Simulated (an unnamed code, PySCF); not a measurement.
Wanted: the gas-phase enthalpy of formation of O=CC(F)(F)F [2,2,2-trifluoroacetaldehyde] at 298 K. Reaction (SMILES): O=CC(F)(F)F + 4 C (CH4) → C=O (CH2O) [formaldehyde] + CC (C2H6) [ethane] + 3 CF (CH3F) [fluoromethane]; bond separation energy.

Geometries: B3LYP-D3(BJ)/def2-TZVP minima from the unnamed code, one conformer each, not searched for the lowest. Valence correlation only, unless marked. UHF or UKS for open shells. Spin-orbit coupling is left out. Non-relativistic. CBS(X,Y): correlation extrapolated as X^-3; Hartree-Fock from the larger set. The bracket is a focal-point correction in the basis named. Thermal terms are rigid-rotor harmonic-oscillator values from B3LYP-D3(BJ) frequencies (unnamed code or PySCF) at 298.15 K and 1 atm. 1 Eh = 627.5095 kcal/mol. PBE is always shown; the other two functionals were drawn at random. The atomisation route leaves out scalar relativity and anharmonic zero-point terms, the atoms' spin-orbit terms, and in the frozen-core level the core correlation. Atomic data: G2/97 table in ASE.

Tabulated enthalpies of formation of the partners: C (CH4) -17.8 kcal/mol, ATcT 1.112; C=O (CH2O) -26.1 kcal/mol, ATcT 1.112; CC (C2H6) -20.0 kcal/mol, ATcT 1.112; CF (CH3F) -56.5 kcal/mol, ATcT 1.112.

```json
[
 {"level": "PBE/def2-TZVPD (unnamed code)", "computed ΔH of the reaction (kcal/mol)": "40.2", "ΔHf by atomisation and measured atoms (kcal/mol)": "-222.0"},
 {"level": "PBE0-D4/def2-TZVPD (unnamed code + dftd4)", "computed ΔH of the reaction (kcal/mol)": "40.6", "ΔHf by atomisation and measured atoms (kcal/mol)": "-189.7"},
 {"level": "wB97M-V/def2-TZVPD (unnamed code)", "computed ΔH of the reaction (kcal/mol)": "41.0", "ΔHf by atomisation and measured atoms (kcal/mol)": "-188.0"},
 {"level": "RI-MP2/CBS(cc-pVTZ,cc-pVQZ)+[CCSD(T)-MP2]/cc-pVTZ (unnamed code)", "computed ΔH of the reaction (kcal/mol)": "40.2", "ΔHf by atomisation and measured atoms (kcal/mol)": "-185.6"}
]
```

Problem. Derive ΔHf from the reaction at each level, and compare how far the levels part by the two routes.

Solution. 
The partners sum to -144.4 kcal/mol (products minus other reactants), so ΔHf = (-144.4 - ΔH):
- PBE/def2-TZVPD: -184.6
- PBE0-D4/def2-TZVPD: -185.0
- wB97M-V/def2-TZVPD: -185.4
- RI-MP2/CBS(cc-pVTZ,cc-pVQZ)+[CCSD(T)-MP2]/cc-pVTZ: -184.6
All levels span 0.8 kcal/mol by the reaction and 36.4 by atomisation; without PBE they span 0.8 and 4.1. The target has no sound value in the tables used.
